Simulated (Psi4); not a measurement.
**SF4 (sulfur tetrafluoride): B2PLYP/6-311+G(d,p) (density fitting for correlation)**

What is the energy change on altering one bond length of SF4 (sulfur tetrafluoride) at B2PLYP/6-311+G** (density fitting for correlation)? 

The calculation is run with Psi4 1.11.

1 further run of the same task is left out (set aside as unsound or not needed).

### Step 1. Starting point

SF4: 5 atoms, total charge 0, spin state singlet. As SMILES, `FS(F)(F)F`. Geometry: relaxed at PBE0-D4/def2-TZVP.

Bond lengths: F1–S2 1.553 Å, S2–F3 1.649 Å, S2–F4 1.649 Å, S2–F5 1.553 Å. Angles: F1–S2–F3 87.6°, F1–S2–F4 87.6°, F1–S2–F5 101.3°, F3–S2–F4 172.5°, F3–S2–F5 87.6°, F4–S2–F5 87.6°.

### Step 2. A single-point energy at B2PLYP/6-311+G(d,p) (density fitting for correlation)

Input file job.dat:

```
memory 1.6 GB

molecule system {
  0 1
  F     -1.06051430    -0.43085756     2.21627080
  S      0.12094247    -0.67538812    -0.45920345
  F      2.90394214    -0.87305347     0.92861142
  F     -2.72139459    -0.14607583    -1.62176296
  F      0.75702429     2.12518600    -1.06410478
  units bohr
  symmetry c1
  no_reorient
  no_com
}

set {
  basis                6-311+G**
  reference            rks
  puream               true
  e_convergence        1e-09
  d_convergence        1e-08
  scf_type             pk
  dft_radial_points    99
  dft_spherical_points 590
  num_frozen_docc      9
}

energy("b2plyp")
```

Started as:

```sh
$ psi4 job.dat job.out -n 1
```

job.out:

```text
[...]
  Running in c1 symmetry.
[...]
  Nuclear repulsion =  298.719038884987754
[...]
  Multiplicity = 1
[...]
  Nalpha       = 26
  Nbeta        = 26
[...]
    Number of basis functions: 118
[...]
   @RKS iter   1:  -796.69518554092883    1.47045e-01   6.30448e-03 DIIS/ADIIS
[...]
   @RKS iter  12:  -796.87015450378397   -1.47793e-12   1.25563e-09 DIIS
[...]
    Orbital Energies [Eh]
    ---------------------
    Doubly Occupied:
       1A    -90.489981     2A    -25.463914     3A    -25.463905
       4A    -25.381810     5A    -25.381786     6A     -8.671631
       7A     -6.518159     8A     -6.517662     9A     -6.511481
      10A     -1.551936    11A     -1.480016    12A     -1.401668
      13A     -1.384624    14A     -0.930514    15A     -0.748558
      16A     -0.733446    17A     -0.718476    18A     -0.655134
      19A     -0.619804    20A     -0.610424    21A     -0.606655
      22A     -0.549871    23A     -0.544081    24A     -0.533669
      25A     -0.526375    26A     -0.432439
[...]
  @RKS Final Energy:  -796.87015450378397
   => Energetics <=
    Nuclear Repulsion Energy =            298.7190388849877536
    One-Electron Energy =               -1699.1539084736680252
    Two-Electron Energy =                 635.8960631107504469
    DFT Exchange-Correlation Energy =     -32.3313480258542754
    Empirical Dispersion Energy =           0.0000000000000000
    VV10 Nonlocal Energy =                  0.0000000000000000
    Total Energy =                       -796.8701545037839651
[...]
 Multipole Moments:
 ------------------------------------------------------------------------------------
     Multipole            Electronic (a.u.)      Nuclear  (a.u.)        Total (a.u.)
 ------------------------------------------------------------------------------------
 L = 1.  Multiply by 2.5417464519 to convert [e a0] to [Debye]
 Dipole X            :         -0.7865127            0.8465974            0.0600847
 Dipole Y            :          4.3945013           -4.7294177           -0.3349164
 Dipole Z            :          2.9885224           -3.2161249           -0.2276025
 Magnitude           :                                                    0.4093679
[...]
```

Wall time 18 s (1 thread of Intel Xeon Platinum 8375C at 2.90GHz (Ice Lake), shared host); peak memory 0.69 GiB.

### Step 3. The distorted shape at the same level

Input file f4s.xyz:

```xyz
5
F4S
F     -0.611700    -0.450345     1.220825
S      0.013500    -0.579745    -0.194975
F      1.486200    -0.684345     0.539425
F     -1.490600    -0.299645    -0.810175
F      0.400600     1.124600    -0.563100
```

Input file run.py:

```python
import psi4

psi4.set_memory(1600000000)
psi4.set_num_threads(1)
psi4.core.set_output_file('f4s.out', False)

with open('f4s.xyz') as f:
    atoms = ''.join(f.readlines()[2:])
molecule = psi4.geometry('0 1\n' + atoms + 'symmetry c1\nno_reorient\nno_com')

psi4.set_options({
    'puream': True,
    'e_convergence': 1e-09,
    'd_convergence': 1e-08,
    'scf_type': 'pk',
    'dft_radial_points': 99,
    'dft_spherical_points': 590,
    'num_frozen_docc': 9,
})

E = psi4.energy('b2plyp/6-311+G**')
print(f'total energy {E:.8f} hartree = {E * 27.211386:.5f} eV')
for k, v in sorted(psi4.core.scalar_variables().items()):
    print(f'{k:45s} {v:18.10f}')
```

Started as:

```sh
$ python run.py
```

f4s.out:

```text
[...]
  Running in c1 symmetry.
[...]
  Nuclear repulsion =  288.410427232723691
[...]
  Multiplicity = 1
[...]
  Nalpha       = 26
  Nbeta        = 26
[...]
    Number of basis functions: 118
[...]
   @RKS iter   1:  -796.64881516642083   -1.21902e-01   6.53176e-03 DIIS/ADIIS
[...]
   @RKS iter  12:  -796.85095324082090   -1.01181e-11   4.51493e-09 DIIS
[...]
    Orbital Energies [Eh]
    ---------------------
    Doubly Occupied:
       1A    -90.502627     2A    -25.479329     3A    -25.419489
       4A    -25.397622     5A    -25.397599     6A     -8.682215
       7A     -6.528431     8A     -6.528020     9A     -6.522370
      10A     -1.537375    11A     -1.419968    12A     -1.412276
      13A     -1.375563    14A     -0.935557    15A     -0.730164
      16A     -0.726097    17A     -0.702528    18A     -0.641979
      19A     -0.604337    20A     -0.596615    21A     -0.571525
      22A     -0.551663    23A     -0.542867    24A     -0.541152
      25A     -0.528289    26A     -0.446201
[...]
  @RKS Final Energy:  -796.85095324082090
   => Energetics <=
    Nuclear Repulsion Energy =            288.4104272327236913
    One-Electron Energy =               -1678.7454878370826918
    Two-Electron Energy =                 625.7637545363402296
    DFT Exchange-Correlation Energy =     -32.2796471728020151
    Empirical Dispersion Energy =           0.0000000000000000
    VV10 Nonlocal Energy =                  0.0000000000000000
    Total Energy =                       -796.8509532408208997
[...]
 Multipole Moments:
 ------------------------------------------------------------------------------------
     Multipole            Electronic (a.u.)      Nuclear  (a.u.)        Total (a.u.)
 ------------------------------------------------------------------------------------
 L = 1.  Multiply by 2.5417464519 to convert [e a0] to [Debye]
 Dipole X            :          3.2107483           -3.2569430           -0.0461946
 Dipole Y            :         22.0722298          -22.7967773           -0.7245475
 Dipole Z            :         -0.7905445            0.6863013           -0.1042432
 Magnitude           :                                                    0.7334641
[...]
```

The script printed:

```text
total energy -797.18490047 hartree = -21692.50604 eV
B2PLYP DOUBLE-HYBRID CORRECTION ENERGY             -0.3339472280
B2PLYP TOTAL ENERGY                              -797.1849004688
CURRENT ENERGY                                   -797.1849004688
CURRENT REFERENCE ENERGY                         -796.8509532408
DD SOLVATION ENERGY                                 0.0000000000
DFT FUNCTIONAL TOTAL ENERGY                      -796.8509532408
DFT TOTAL ENERGY                                 -797.1849004688
DFT VV10 ENERGY                                     0.0000000000
DFT XC ENERGY                                     -32.2796471728
DOUBLE-HYBRID CORRECTION ENERGY                    -0.3339472280
GRID ELECTRONS ALPHA                               26.0000010188
GRID ELECTRONS BETA                                26.0000010188
GRID ELECTRONS TOTAL                               52.0000020375
NUCLEAR REPULSION ENERGY                          288.4104272327
ONE-ELECTRON ENERGY                             -1678.7454878371
PCM POLARIZATION ENERGY                             0.0000000000
PE ENERGY                                           0.0000000000
SCF ITERATION ENERGY                             -796.8509532408
SCF ITERATIONS                                     12.0000000000
SCF TOTAL ENERGY                                 -796.8509532408
TWO-ELECTRON ENERGY                               625.7637545363
XC GRID RADIAL POINTS                              99.0000000000
XC GRID SPHERICAL POINTS                          590.0000000000
XC GRID TOTAL POINTS                           284058.0000000000
```

It took 20 s on 1 thread of Intel Xeon Platinum 8375C at 2.90GHz (Ice Lake), shared host; peak memory 0.68 GiB.

### Step 4. Results

At B2PLYP/6-311+G** (density fitting for correlation), 9 core orbitals frozen:

```
                                                         quantity          value
                                        first shape: total energy  -797.19572 Eh
                   first shape: HOMO energy (SCF part's orbitals)      -11.77 eV
                   first shape: LUMO energy (SCF part's orbitals)       -1.04 eV
                 first shape: HOMO–LUMO gap (SCF part's orbitals)       10.73 eV
                                    distorted shape: total energy  -797.18490 Eh
               distorted shape: HOMO energy (SCF part's orbitals)      -12.14 eV
               distorted shape: LUMO energy (SCF part's orbitals)       -2.47 eV
             distorted shape: HOMO–LUMO gap (SCF part's orbitals)        9.68 eV
energy change with the S2–F5 bond stretched from 1.553 to 1.786 Å       0.294 eV
```

What this shows: With the S2–F5 bond stretched from 1.553 to 1.786 Å the energy rises by 0.29 eV (28.4 kJ/mol). The first shape isn't relaxed at this level, so the change isn't measured from a minimum.
